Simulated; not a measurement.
Band gap (eV) of layered crystals, of trigonal Te (helical chains) and of TaBr₅ and NbBr₅ (molecular crystals of dimers), at two levels: LDA (plane waves, PAW), and PBEsol (plane waves, PAW).

| solid | LDA | PBEsol | shift (eV) |
|---|---|---|---|
| trigonal Te | 0.10 | 0.12 | +0.02 |
| TaBr₅ (C2/m, No. 12) | 1.85 | 1.92 | +0.07 |
| black phosphorus | 0.00 | 0.00 | – |
| 1T (CdI2-type) TiSe₂ (undistorted form, which takes a superstructure on cooling) | 0.00 | 0.00 | – |
| 1T (CdI2-type) MgI₂ | 3.33 | 3.43 | +0.10 |
| 1T (CdI2-type) SnSe₂ | 0.38 | 0.45 | +0.07 |
| GaS (P6₃/mmc, No. 194) | 1.40 | 1.46 | +0.06 |
| 1T (CdI2-type) ZrSe₂ | 0.16 | 0.18 | +0.02 |
| NbBr₅ (P-1, No. 2) | 1.50 | 1.54 | +0.04 |
| 1T (CdI2-type) CdI₂ | 2.16 | 2.27 | +0.11 |

No shift is given where a gap is closed.

The shifts run from +0.02 eV to +0.11 eV, with a median of +0.06 eV.

Of 8 rows with both gaps open, PBEsol is the larger in 8 and the smaller in 0.

Database compounds that came out metallic weren't drawn.

The program's runs of these crystals have no spin polarisation.

A gap of zero means that the bands touch or overlap. Density-functional gaps are differences of (generalised) Kohn–Sham levels.

Levels without +SOC have no spin–orbit coupling; where heavier elements are present it shifts gaps, mostly down, and can invert bands. Cells: LDA at the measured cell (atoms relaxed with PBEsol) for 5 of them, at the measured cell for 5 of them; PBEsol at the measured cell (atoms relaxed with PBEsol) for 5 of them, at the measured cell for 5 of them. The program's density-functional and Hartree–Fock values are scalar-relativistic unless marked +SOC, with PAW data made under PBE.

The program is an electronic-structure code.
